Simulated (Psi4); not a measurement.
# UB3LYP/cc-pCVTZ (sweep point 4) run of PH2 (SMILES [PH2])

What is the vertical ionisation energy of PH2 at UB3LYP/cc-pCVTZ (sweep point 4)? 

Program for the calculation: Psi4 1.11.

**1. The structure to begin with**

PH2 has 3 atoms, charge 0, and is taken as a doublet. As SMILES, `[PH2]`. Geometry: relaxed at GFN2-xTB.

Bond lengths: P1–H2 1.392 Å, P1–H3 1.392 Å. Angles: H2–P1–H3 91.4°.

**2. The energy at UB3LYP/cc-pCVTZ (sweep point 4)**

Contents of input.in:

```
memory 1.6 GB

molecule system {
  0 2
  P      0.514470    -0.302750     0.252680
  H      0.111510     1.027360     0.172420
  H     -0.625980    -0.724620    -0.425100
  symmetry c1
}

set basis cc-pCVTZ
set reference uks
set puream true
set scf_type pk
set dft_radial_points 99
set dft_spherical_points 590
set maxiter 150

energy_value = energy('b3lyp')
```

On the command line:

```console
psi4 -n 1 input.in input.out
```

input.out:

```text
[...]
  Running in c1 symmetry.
[...]
  Nuclear repulsion =   11.669271134122123
[...]
  Multiplicity = 2
[...]
  Nalpha       = 9
  Nbeta        = 8
[...]
    Number of basis functions: 87
[...]
   @UKS iter   1:  -342.50267590603295   -2.67412e-01   4.68212e-03 DIIS/ADIIS
[...]
   @UKS iter   7:  -342.54500840165429   -5.05698e-08   4.04042e-07 DIIS
[...]
   @S^2 Observed:                7.550136651E-01
[...]
    Orbital Energies [Eh]
    ---------------------
    Alpha Occupied:
       1A    -77.063042     2A     -6.556741     3A     -4.722824
       4A     -4.715672     5A     -4.712699     6A     -0.643666
       7A     -0.394415     8A     -0.313722     9A     -0.251143
    Alpha Virtual:
      10A      0.022703    11A      0.035789    12A      0.171521
      13A      0.181754    14A      0.241342    15A      0.242139
      16A      0.248337    17A      0.259014    18A      0.260662
      19A      0.350216    20A      0.394457    21A      0.504201
      22A      0.584301    23A      0.780575    24A      0.822344
      25A      0.848180    26A      0.886597    27A      1.006917
[...]
  @UKS Final Energy:  -342.54500840165429
   => Energetics <=
    Nuclear Repulsion Energy =             11.6692711341221234
    One-Electron Energy =                -496.2551943290308145
    Two-Electron Energy =                 161.3563973377597449
    DFT Exchange-Correlation Energy =     -19.3154825445053326
    Empirical Dispersion Energy =           0.0000000000000000
    VV10 Nonlocal Energy =                  0.0000000000000000
    Total Energy =                       -342.5450084016542860
[...]
 Multipole Moments:
 ------------------------------------------------------------------------------------
     Multipole            Electronic (a.u.)      Nuclear  (a.u.)        Total (a.u.)
 ------------------------------------------------------------------------------------
 L = 1.  Multiply by 2.5417464519 to convert [e a0] to [Debye]
 Dipole X            :          1.3504077           -1.5599025           -0.2094949
 Dipole Y            :         -0.7173239            0.8286003            0.1112764
 Dipole Z            :         -0.0000000            0.0000000           -0.0000000
 Magnitude           :                                                    0.2372141
[...]
```

Wall time 11 s (1 thread of Intel Xeon Platinum 8259CL at 2.50GHz (Skylake/Cascade Lake), shared host); peak memory 0.87 GiB.

**3. The singlet cation**

Contents of input.inp:

```
memory 1600 MB

molecule system {
  1 1
  P      0.514470    -0.302750     0.252680
  H      0.111510     1.027360     0.172420
  H     -0.625980    -0.724620    -0.425100
  symmetry c1
}

set basis cc-pCVTZ
set reference rks
set puream true
set scf_type pk
set dft_radial_points 99
set dft_spherical_points 590

energy('b3lyp')
print_variables()
```

On the command line:

```console
psi4 input.inp input.out -n 1
```

input.out:

```text
[...]
  Running in c1 symmetry.
[...]
  Nuclear repulsion =   11.669271134122123
[...]
  Multiplicity = 1
[...]
  Nalpha       = 8
  Nbeta        = 8
[...]
    Number of basis functions: 87
[...]
   @RKS iter   1:  -342.17128668419224    6.39775e-02   3.34431e-03 ADIIS/DIIS
[...]
   @RKS iter   6:  -342.18044568053881   -7.75827e-09   7.69799e-07 DIIS
[...]
    Orbital Energies [Eh]
    ---------------------
    Doubly Occupied:
       1A    -77.447342     2A     -6.933887     3A     -5.102732
       4A     -5.090004     5A     -5.086912     6A     -0.955134
       7A     -0.697967     8A     -0.617921
[...]
  @RKS Final Energy:  -342.18044568053881
   => Energetics <=
    Nuclear Repulsion Energy =             11.6692711341221234
    One-Electron Energy =                -490.2490381745082004
    Two-Electron Energy =                 155.4770802248707184
    DFT Exchange-Correlation Energy =     -19.0777588650234300
    Empirical Dispersion Energy =           0.0000000000000000
    VV10 Nonlocal Energy =                  0.0000000000000000
    Total Energy =                       -342.1804456805387531
[...]
 Multipole Moments:
 ------------------------------------------------------------------------------------
     Multipole            Electronic (a.u.)      Nuclear  (a.u.)        Total (a.u.)
 ------------------------------------------------------------------------------------
 L = 1.  Multiply by 2.5417464519 to convert [e a0] to [Debye]
 Dipole X            :          1.1800660           -1.5599025           -0.3798365
 Dipole Y            :         -0.6268373            0.8286003            0.2017630
 Dipole Z            :         -0.0000000            0.0000000           -0.0000000
 Magnitude           :                                                    0.4300978
[...]
```

Run time: 7.8 s. Hardware: 1 thread of Intel Xeon Platinum 8259CL at 2.50GHz (Skylake/Cascade Lake), shared host; peak memory 0.87 GiB.

**4. Summary of results**

Level: UB3LYP/cc-pCVTZ (sweep point 4).

| quantity | value |
| --- | --- |
| doublet PH2: total energy | -342.54501 Eh |
| doublet PH2: dipole moment | 0.60 D |
| doublet PH2: HOMO energy (highest over α and β) | -6.83 eV |
| doublet PH2: LUMO energy (lowest over α and β) | -3.44 eV |
| doublet PH2: ⟨S²⟩ | 0.755 |
| singlet cation: total energy | -342.18045 Eh |
| singlet cation: HOMO energy | -16.81 eV |
| singlet cation: LUMO energy | -12.95 eV |
| singlet cation: HOMO–LUMO gap | 3.86 eV |
| vertical ionisation energy (to the singlet cation) | 9.920 eV |

In words: The vertical ionisation energy comes to 9.92 eV (957 kJ/mol). Only the singlet of the ionised species was computed; a triplet could lie lower.
